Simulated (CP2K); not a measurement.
**A workflow on C5H8 (SMILES C1CC12CC2)**

We compute energy and gradient (singlet C5H8, BLYP/pcseg-1), then energy and gradient (triplet C5H8, UBLYP/pcseg-1), then energy and forces (singlet C5H8, BLYP/pcseg-1), then energy and forces (triplet C5H8, UBLYP/pcseg-1), then energy and forces (singlet C5H8, BLYP/pcseg-1), then energy and gradient (triplet C5H8, UBLYP/pcseg-1) of C5H8. The setting varied is the cutoff. 

The results are computed with CP2K 2026.2.

6 further runs of the same task are left out: 2 that didn't finish, 4 set aside as unsound or not needed.

### 1 The system as given

The species is C5H8 (13 atoms), meant as a singlet with charge 0. As SMILES, `C1CC12CC2`. Geometry: relaxed at GFN2-xTB.

Bond lengths: C1–C2 1.514 Å, C1–C3 1.478 Å, C2–C3 1.478 Å, C3–C4 1.478 Å, C3–C5 1.478 Å, C4–C5 1.514 Å, C1–H6 1.081 Å, C1–H7 1.081 Å, C2–H8 1.081 Å, C2–H9 1.081 Å, C4–H10 1.081 Å, C4–H11 1.081 Å, C5–H12 1.081 Å, C5–H13 1.081 Å. Some angles: C1–C2–C3 59.2°, C2–C1–C3 59.2°, C1–C3–C2 61.6°, C1–C3–C4 137.6°, C1–C3–C5 137.6°, C2–C3–C4 137.5°, C2–C3–C5 137.5°, C4–C3–C5 61.6°, C3–C4–C5 59.2°, C3–C5–C4 59.2°.

### 2 Energy and forces at BLYP/pcseg-1 (run 1)

File qs.inp:

```
&GLOBAL
   PROJECT_NAME qs
   RUN_TYPE ENERGY_FORCE
   PRINT_LEVEL MEDIUM
&END
&FORCE_EVAL
   METHOD QUICKSTEP
   &DFT
      BASIS_SET_FILE_NAME ./pcseg_1.basis
      POTENTIAL_FILE_NAME POTENTIAL
      &QS
         METHOD GAPW
         EPS_DEFAULT 1.0E-10
      &END
      &MGRID
         CUTOFF 200
         REL_CUTOFF 50
         NGRIDS 4
      &END
      &POISSON
         PERIODIC NONE
         POISSON_SOLVER WAVELET
      &END
      &SCF
         SCF_GUESS ATOMIC
         EPS_SCF 1.0E-06
         MAX_SCF 30
         &OT
            MINIMIZER DIIS
            PRECONDITIONER FULL_SINGLE_INVERSE
         &END
         &OUTER_SCF
            EPS_SCF 1.0E-06
            MAX_SCF 8
         &END
      &END
      &XC
         &XC_FUNCTIONAL BLYP
         &END
      &END
      &PRINT
         &MOMENTS
            PERIODIC F
            REFERENCE COM
            MAX_MOMENT 1
         &END
         &MO_CUBES
            NLUMO 1
            NHOMO -1
            WRITE_CUBE F
         &END
         &HIRSHFELD OFF
         &END
      &END
   &END
   &SUBSYS
      &CELL
         ABC 11.4 11.4 11.4
         PERIODIC NONE
      &END
      &COORD
         SCALED T
         C    0.43710746   0.52925044   0.61337456
         C    0.40305658   0.42187939   0.54302544
         C    0.49272851   0.50449430   0.49889737
         C    0.61269605   0.49826535   0.45010965
         C    0.51796096   0.56842061   0.38894561
         H    0.48797675   0.51667325   0.69238421
         H    0.37477851   0.60044167   0.61919561
         H    0.31780921   0.42084781   0.50156316
         H    0.43096272   0.33698991   0.57463246
         H    0.64127588   0.41730482   0.40992456
         H    0.68219079   0.54559868   0.49388070
         H    0.48285219   0.53464518   0.30761579
         H    0.52364254   0.66301009   0.39155789
      &END
      &KIND C
         BASIS_SET pcseg-1
         POTENTIAL ALL
      &END
      &KIND H
         BASIS_SET pcseg-1
         POTENTIAL ALL
      &END
   &END
   &PRINT
      &FORCES ON
      &END
   &END
&END
```

Launch:

```sh
$ OMP_NUM_THREADS=2 cp2k.psmp -i qs.inp > qs.out 2>&1
```

The program printed:

```text
CP2K| version string:                                       CP2K version 2026.2
[...]
 GLOBAL| Method name                                                        CP2K
[...]
 GLOBAL| Run type                                                   ENERGY_FORCE
[...]
 DFT| Spin restricted Kohn-Sham (RKS) calculation                            RKS
 DFT| Multiplicity                                                             1
[...]
 DFT| Charge                                                                   0
[...]
 FUNCTIONAL| BECKE88:
 FUNCTIONAL| LYP:
 QS| Method:                                                                GAPW
[...]
 QS| Density cutoff [a.u.]:                                                100.0
[...]
 QS| Relative density cutoff [a.u.]:                                        25.0
[...]
                             - Atoms:                                         13
[...]
                             - Spherical basis functions:                    110
[...]
 Number of electrons:                                                         38
[...]
     1 OT DIIS     0.80E-01    0.7     0.35474999      -186.2628606361 -1.86E+02
[...]
     4 OT DIIS     0.80E-01    0.4     0.00000083      -195.1175394956 -4.81E-11
  *** SCF run converged in     4 steps ***
[...]
  Overlap energy of the core charge distribution:               0.00000986006410
  Self energy of the core charge distribution:               -156.84752476621119
  Core Hamiltonian energy:                                    -32.08434733272380
  Hartree energy:                                              64.01842169598636
  Exchange-correlation energy:                                -13.03228381873025
[...]
  Dipole moment [Debye]
    X=  0.2326088E-04 Y= -0.2560474E-03 Z= -0.2025074E-03  Total=      0.0003273
[...]
 HOMO - LUMO gap [eV] :    7.537336
 ENERGY| Total FORCE_EVAL ( QS ) energy [hartree]           -195.117539495640102
 FORCES| Atomic forces [hartree/bohr]
 FORCES|   Atom     x               y               z               |f|
 FORCES|      1 -7.77129375E-04  4.39687227E-03  6.16722261E-03   7.61387225E-03
 FORCES|      2 -9.89177535E-04 -4.09082541E-03 -1.08217903E-03   4.34562265E-03
 FORCES|      3  1.81650372E-03  5.51361287E-04 -1.21264817E-03   2.25259863E-03
 FORCES|      4  7.51510099E-03 -4.89282225E-03  2.36108214E-03   9.27314194E-03
 FORCES|      5 -5.77191040E-03  2.42559669E-03 -5.21420372E-03   8.14778433E-03
 FORCES|      6  6.62311799E-03 -2.22532598E-03  1.01042497E-02   1.22846909E-02
 FORCES|      7 -8.32795631E-03  9.06534657E-03  2.88441286E-04   1.23133490E-02
 FORCES|      8 -1.11646696E-02  4.71389025E-04 -5.26513499E-03   1.23528823E-02
 FORCES|      9  4.15179495E-03 -1.09450094E-02  4.49957878E-03   1.25410064E-02
 FORCES|     10  3.35085599E-03 -1.06306530E-02 -5.52117887E-03   1.24387473E-02
 FORCES|     11  8.79950613E-03  6.60441975E-03  5.77928702E-03   1.24277845E-02
 FORCES|     12 -4.25248880E-03 -4.81425402E-03 -1.04825689E-02   1.22941024E-02
 FORCES|     13  1.16374120E-03  1.23514140E-02  8.66385258E-04   1.24363317E-02
[...]
```

It took 32 s on 2 threads of Intel Xeon Platinum 8488C (Sapphire Rapids), shared host; peak memory 0.56 GiB.

### 3 The triplet: energy and forces at UBLYP/pcseg-1 (run 2)

File calc.inp:

```
&GLOBAL
 PROJECT calc
 RUN_TYPE ENERGY_FORCE
 PRINT_LEVEL MEDIUM
&END GLOBAL

&FORCE_EVAL
 METHOD Quickstep
 &DFT
  BASIS_SET_FILE_NAME ./pcseg_1.basis
  POTENTIAL_FILE_NAME POTENTIAL
  MULTIPLICITY 3
  UKS T
  &QS
   METHOD GAPW
   EPS_DEFAULT 1.0E-10
  &END QS
  # plane-wave cutoff in Ry
  &MGRID
   CUTOFF 200
   REL_CUTOFF 50
   NGRIDS 4
  &END MGRID
  &POISSON
   PERIODIC NONE
   POISSON_SOLVER WAVELET
  &END POISSON
  &SCF
   SCF_GUESS ATOMIC
   EPS_SCF 1.0E-06
   MAX_SCF 40
   &OT
    MINIMIZER DIIS
    PRECONDITIONER FULL_SINGLE_INVERSE
   &END OT
   &OUTER_SCF
    EPS_SCF 1.0E-06
    MAX_SCF 10
   &END OUTER_SCF
  &END SCF
  # exchange and correlation
  &XC
   &XC_FUNCTIONAL BLYP
   &END XC_FUNCTIONAL
  &END XC
  &PRINT
   &MOMENTS
    PERIODIC F
    REFERENCE COM
    MAX_MOMENT 1
   &END MOMENTS
   &MO_CUBES
    NLUMO 5
    NHOMO -1
    WRITE_CUBE F
   &END MO_CUBES
   &HIRSHFELD OFF
   &END HIRSHFELD
  &END PRINT
 &END DFT
 # atoms, cell and kinds
 &SUBSYS
  # box in angstrom
  &CELL
   ABC 11.4 11.4 11.4
   PERIODIC NONE
  &END CELL
  &COORD
   SCALED T
   C    0.43710746   0.52925044   0.61337456
   C    0.40305658   0.42187939   0.54302544
   C    0.49272851   0.50449430   0.49889737
   C    0.61269605   0.49826535   0.45010965
   C    0.51796096   0.56842061   0.38894561
   H    0.48797675   0.51667325   0.69238421
   H    0.37477851   0.60044167   0.61919561
   H    0.31780921   0.42084781   0.50156316
   H    0.43096272   0.33698991   0.57463246
   H    0.64127588   0.41730482   0.40992456
   H    0.68219079   0.54559868   0.49388070
   H    0.48285219   0.53464518   0.30761579
   H    0.52364254   0.66301009   0.39155789
  &END COORD
  &KIND C
   BASIS_SET pcseg-1
   POTENTIAL ALL
  &END KIND
  &KIND H
   BASIS_SET pcseg-1
   POTENTIAL ALL
  &END KIND
 &END SUBSYS
 &PRINT
  &FORCES ON
  &END FORCES
 &END PRINT
&END FORCE_EVAL
```

Launch:

```sh
$ OMP_NUM_THREADS=2 cp2k.psmp -i calc.inp -o calc.out
```

The program printed:

```text
CP2K| version string:                                       CP2K version 2026.2
 CP2K| Input file name                                                  calc.inp

[... 302 lines left out ...]
  Core Hamiltonian energy:                                    -31.99900532706303
[... 43 lines left out ...]
  Exchange-correlation energy:                                -12.95534319233404
[... 48 lines left out ...]
  outer SCF iter =    4 RMS gradient =   0.35E-02 energy =       -194.8356864629
[... 74 lines left out ...]
  Core Hamiltonian energy:                                    -31.98257871985506
[... 43 lines left out ...]
  Exchange-correlation energy:                                -12.95636029537663
[... 48 lines left out ...]
  outer SCF iter =    8 RMS gradient =   0.30E-04 energy =       -194.8373988645
[... 74 lines left out ...]
  Core Hamiltonian energy:                                    -31.98279893761233
[... 43 lines left out ...]
  Exchange-correlation energy:                                -12.95622154676902
[... 1 line left out ...]
  GAPW| Exc from hard and soft atomic rho1:                   -17.02295103170231
  GAPW| local Eh = 1 center integrals:                        -40.14518719829412

  Total energy:                                              -194.83740432962639

  outer SCF iter =   11 RMS gradient =   0.61E-04 energy =       -194.8374043296
  outer SCF loop FAILED to converge after   11 iterations or  440 steps

 *******************************************************************************
 *   ___                                                                       *
 *  /   \                                                                      *
 * [ABORT]                                                                     *
 *  \___/     SCF run NOT converged. To continue the calculation regardless,   *
 *    |             please set the keyword IGNORE_CONVERGENCE_FAILURE.         *
 *  O/|                                                                        *
 * /| |                                                                        *
 * / \                                                            qs_scf.F:702 *
 *******************************************************************************

 ===== Routine Calling Stack =====

            4 scf_env_do_scf
            3 qs_energies
            2 qs_forces
            1 CP2K
```

Run time: 5.6 min. Hardware: 2 threads of Intel Xeon Platinum 8488C (Sapphire Rapids), shared host; peak memory 0.68 GiB.

No converged result was reached.

Runs 3 to 4 aren't shown in full; the table further down has their settings and results.

### 4 Energy and gradient at BLYP/pcseg-1 (run 5)

File molecule.inp:

```
&GLOBAL
 PROJECT_NAME molecule
 RUN_TYPE ENERGY_FORCE
 PRINT_LEVEL MEDIUM
&END GLOBAL

&FORCE_EVAL
 METHOD Quickstep
 &DFT
  BASIS_SET_FILE_NAME ./pcseg_1.basis
  POTENTIAL_FILE_NAME POTENTIAL
  &QS
   METHOD GAPW
   EPS_DEFAULT 1.0E-10
  &END QS
  &MGRID
   CUTOFF 400
   REL_CUTOFF 50
   NGRIDS 4
  &END MGRID
  &POISSON
   PERIODIC NONE
   POISSON_SOLVER WAVELET
  &END POISSON
  &SCF
   SCF_GUESS ATOMIC
   EPS_SCF 1.0E-06
   MAX_SCF 30
   &OT
    MINIMIZER DIIS
    PRECONDITIONER FULL_SINGLE_INVERSE
   &END OT
   &OUTER_SCF
    EPS_SCF 1.0E-06
    MAX_SCF 8
   &END OUTER_SCF
  &END SCF
  &XC
   &XC_FUNCTIONAL BLYP
   &END XC_FUNCTIONAL
  &END XC
  # extra output
  &PRINT
   &MOMENTS
    PERIODIC F
    REFERENCE COM
    MAX_MOMENT 1
   &END MOMENTS
   &MO_CUBES
    NLUMO 1
    NHOMO -1
    WRITE_CUBE F
   &END MO_CUBES
   &HIRSHFELD OFF
   &END HIRSHFELD
  &END PRINT
 &END DFT
 &SUBSYS
  # box in angstrom
  &CELL
   ABC 11.4 11.4 11.4
   PERIODIC NONE
  &END CELL
  &COORD
   SCALED T
   C    0.43710746   0.52925044   0.61337456
   C    0.40305658   0.42187939   0.54302544
   C    0.49272851   0.50449430   0.49889737
   C    0.61269605   0.49826535   0.45010965
   C    0.51796096   0.56842061   0.38894561
   H    0.48797675   0.51667325   0.69238421
   H    0.37477851   0.60044167   0.61919561
   H    0.31780921   0.42084781   0.50156316
   H    0.43096272   0.33698991   0.57463246
   H    0.64127588   0.41730482   0.40992456
   H    0.68219079   0.54559868   0.49388070
   H    0.48285219   0.53464518   0.30761579
   H    0.52364254   0.66301009   0.39155789
  &END COORD
  &KIND C
   BASIS_SET pcseg-1
   POTENTIAL ALL
  &END KIND
  &KIND H
   BASIS_SET pcseg-1
   POTENTIAL ALL
  &END KIND
 &END SUBSYS
 # extra output
 &PRINT
  &FORCES ON
  &END FORCES
 &END PRINT
&END FORCE_EVAL
```

Launch:

```sh
$ OMP_NUM_THREADS=2 cp2k.psmp molecule.inp > molecule.out
```

The program printed:

```text
CP2K| version string:                                       CP2K version 2026.2
[...]
 GLOBAL| Method name                                                        CP2K
[...]
 GLOBAL| Run type                                                   ENERGY_FORCE
[...]
 DFT| Spin restricted Kohn-Sham (RKS) calculation                            RKS
 DFT| Multiplicity                                                             1
[...]
 DFT| Charge                                                                   0
[...]
 FUNCTIONAL| BECKE88:
 FUNCTIONAL| LYP:
 QS| Method:                                                                GAPW
[...]
 QS| Density cutoff [a.u.]:                                                200.0
[...]
 QS| Relative density cutoff [a.u.]:                                        25.0
[...]
                             - Atoms:                                         13
[...]
                             - Spherical basis functions:                    110
[...]
 Number of electrons:                                                         38
[...]
     1 OT DIIS     0.80E-01    2.9     0.35474971      -186.2627414405 -1.86E+02
[...]
     4 OT DIIS     0.80E-01    2.2     0.00000083      -195.1173739236 -4.84E-11
  *** SCF run converged in     4 steps ***
[...]
  Overlap energy of the core charge distribution:               0.00000986006410
  Self energy of the core charge distribution:               -156.84752476621119
  Core Hamiltonian energy:                                    -32.08448380082549
  Hartree energy:                                              64.01857592220074
  Exchange-correlation energy:                                -13.03213216972056
[...]
  Dipole moment [Debye]
    X= -0.3113412E-04 Y= -0.1979002E-03 Z= -0.7713681E-04  Total=      0.0002147
[...]
 HOMO - LUMO gap [eV] :    7.535907
 ENERGY| Total FORCE_EVAL ( QS ) energy [hartree]           -195.117373923655748
 FORCES| Atomic forces [hartree/bohr]
 FORCES|   Atom     x               y               z               |f|
 FORCES|      1  9.55846414E-04  5.24733649E-03  4.62486879E-03   7.05957463E-03
 FORCES|      2 -2.70829532E-03 -5.76927016E-03 -2.76638174E-03   6.94782050E-03
 FORCES|      3 -3.91289082E-05 -6.32704301E-05 -1.87618936E-05   7.67217533E-05
 FORCES|      4  5.73577988E-03 -3.32028077E-03  2.21515277E-03   6.98787071E-03
 FORCES|      5 -4.06969875E-03  3.90875600E-03 -4.12477096E-03   6.98960348E-03
 FORCES|      6  6.72212297E-03 -2.14038712E-03  1.00118852E-02   1.22476953E-02
 FORCES|      7 -8.34476555E-03  9.03970536E-03  3.36996456E-04   1.23071098E-02
 FORCES|      8 -1.10718211E-02  4.22827652E-04 -5.34802498E-03   1.23030638E-02
 FORCES|      9  4.09585533E-03 -1.08560342E-02  4.47839345E-03   1.24372632E-02
 FORCES|     10  3.28050186E-03 -1.05378910E-02 -5.51755544E-03   1.23390542E-02
 FORCES|     11  8.70706611E-03  6.64252239E-03  5.71812872E-03   1.23544769E-02
 FORCES|     12 -4.35345776E-03 -4.84056943E-03 -1.03940009E-02   1.22645408E-02
 FORCES|     13  1.09093237E-03  1.22612800E-02  7.85115822E-04   1.23347285E-02
[...]
```

Wall time 2.5 min (2 threads of Intel Xeon Platinum 8488C (Sapphire Rapids), shared host); peak memory 1.2 GiB.

### 5 The triplet: energy and forces at UBLYP/pcseg-1 (run 6)

File gas.inp:

```
&GLOBAL
  PROJECT_NAME gas
  RUN_TYPE ENERGY_FORCE
  PRINT_LEVEL MEDIUM
&END GLOBAL

&FORCE_EVAL
  METHOD QS
  &DFT
    BASIS_SET_FILE_NAME ./pcseg_1.basis
    POTENTIAL_FILE_NAME POTENTIAL
    CHARGE 0
    MULTIPLICITY 3
    SPIN_POLARIZED T
    # Quickstep
    &QS
      METHOD GAPW
      EPS_DEFAULT 1.0E-10
    &END QS
    # plane-wave cutoff in Ry
    &MGRID
      CUTOFF 400
      REL_CUTOFF 50
      NGRIDS 4
    &END MGRID
    # cluster boundary conditions
    &POISSON
      PERIODIC NONE
      POISSON_SOLVER WAVELET
    &END POISSON
    # SCF settings
    &SCF
      SCF_GUESS ATOMIC
      EPS_SCF 1.0E-06
      MAX_SCF 40
      &OT ON
        MINIMIZER DIIS
        PRECONDITIONER FULL_SINGLE_INVERSE
      &END OT
      &OUTER_SCF
        EPS_SCF 1.0E-06
        MAX_SCF 10
      &END OUTER_SCF
    &END SCF
    # functional
    &XC
      &XC_FUNCTIONAL BLYP
      &END XC_FUNCTIONAL
    &END XC
    # extra output
    &PRINT
      &MOMENTS
        PERIODIC F
        REFERENCE COM
        MAX_MOMENT 1
      &END MOMENTS
      &MO_CUBES
        NLUMO 5
        NHOMO -1
        WRITE_CUBE F
      &END MO_CUBES
      &HIRSHFELD OFF
      &END HIRSHFELD
    &END PRINT
  &END DFT
  # structure
  &SUBSYS
    &CELL
      ABC [angstrom] 11.4 11.4 11.4
      PERIODIC NONE
    &END CELL
    &COORD
      SCALED T
      C    0.43710746   0.52925044   0.61337456
      C    0.40305658   0.42187939   0.54302544
      C    0.49272851   0.50449430   0.49889737
      C    0.61269605   0.49826535   0.45010965
      C    0.51796096   0.56842061   0.38894561
      H    0.48797675   0.51667325   0.69238421
      H    0.37477851   0.60044167   0.61919561
      H    0.31780921   0.42084781   0.50156316
      H    0.43096272   0.33698991   0.57463246
      H    0.64127588   0.41730482   0.40992456
      H    0.68219079   0.54559868   0.49388070
      H    0.48285219   0.53464518   0.30761579
      H    0.52364254   0.66301009   0.39155789
    &END COORD
    &KIND C
      BASIS_SET pcseg-1
      POTENTIAL ALL
    &END KIND
    &KIND H
      BASIS_SET pcseg-1
      POTENTIAL ALL
    &END KIND
  &END SUBSYS
  &PRINT
    &FORCES ON
    &END FORCES
  &END PRINT
&END FORCE_EVAL
```

Launch:

```sh
$ OMP_NUM_THREADS=2 cp2k.psmp gas.inp > gas.out
```

The program printed:

```text
CP2K| version string:                                       CP2K version 2026.2
 CP2K| Input file name                                                   gas.inp

[... 282 lines left out ...]
 Energy components [Hartree]           Total Energy ::           -0.444608589459
[... 74 lines left out ...]
  Exchange-correlation energy:                                -12.93447132398151
[... 81 lines left out ...]
  Core Hamiltonian energy:                                    -31.98565033532624
[... 50 lines left out ...]
  outer SCF iter =    4 RMS gradient =   0.45E-02 energy =       -194.8354100532
[... 76 lines left out ...]
  Exchange-correlation energy:                                -12.95635477810479
[... 81 lines left out ...]
  Core Hamiltonian energy:                                    -31.98285241370376
[... 50 lines left out ...]
  outer SCF iter =    9 RMS gradient =   0.31E-04 energy =       -194.8372537331
[... 76 lines left out ...]
  Exchange-correlation energy:                                -12.95605445135323
[... 1 line left out ...]
  GAPW| Exc from hard and soft atomic rho1:                   -17.02295418574437
  GAPW| local Eh = 1 center integrals:                        -40.14519114514740

  Total energy:                                              -194.83725837982317

  outer SCF iter =   11 RMS gradient =   0.35E-04 energy =       -194.8372583798
  outer SCF loop FAILED to converge after   11 iterations or  440 steps

 *******************************************************************************
 *   ___                                                                       *
 *  /   \                                                                      *
 * [ABORT]                                                                     *
 *  \___/     SCF run NOT converged. To continue the calculation regardless,   *
 *    |             please set the keyword IGNORE_CONVERGENCE_FAILURE.         *
 *  O/|                                                                        *
 * /| |                                                                        *
 * / \                                                            qs_scf.F:702 *
 *******************************************************************************

 ===== Routine Calling Stack =====

            4 scf_env_do_scf
            3 qs_energies
            2 qs_forces
            1 CP2K
```

Run time: 28 min. Hardware: 2 threads of Intel Xeon Platinum 8488C (Sapphire Rapids), shared host; peak memory 1.6 GiB.

No converged result was reached.

### 6 All runs side by side

```
run          level  cutoff  iteration cap  partner    energy (Eh)  wall time
  1   BLYP/pcseg-1     200             30     base    -195.117539       32 s
  2  UBLYP/pcseg-1     200             40  triplet  not converged    5.6 min
  3   BLYP/pcseg-1     280             30     base    -195.117388       57 s
  4  UBLYP/pcseg-1     280             40  triplet  not converged     10 min
  5   BLYP/pcseg-1     400             30     base    -195.117374    2.5 min
  6  UBLYP/pcseg-1     400             40  triplet  not converged     28 min
```

### 7 What came out

| quantity | value |
| --- | --- |
| run 5, BLYP/pcseg-1: total energy | -195.11737 Eh |
| run 5, BLYP/pcseg-1: dipole moment | 0.00 D |
| run 5, BLYP/pcseg-1: HOMO energy | -6.44 eV |
| run 5, BLYP/pcseg-1: LUMO energy | 1.10 eV |
| run 5, BLYP/pcseg-1: HOMO–LUMO gap | 7.54 eV |
| run 5, BLYP/pcseg-1: largest force on an atom | 0.640 eV/Å |

Over the runs the total energy spans 0.005 eV, nearly all of it from run 1, BLYP/pcseg-1, which stands apart from the rest. All runs together took 47 min, the longest 28 min. 3 of the 6 runs did not end normally.
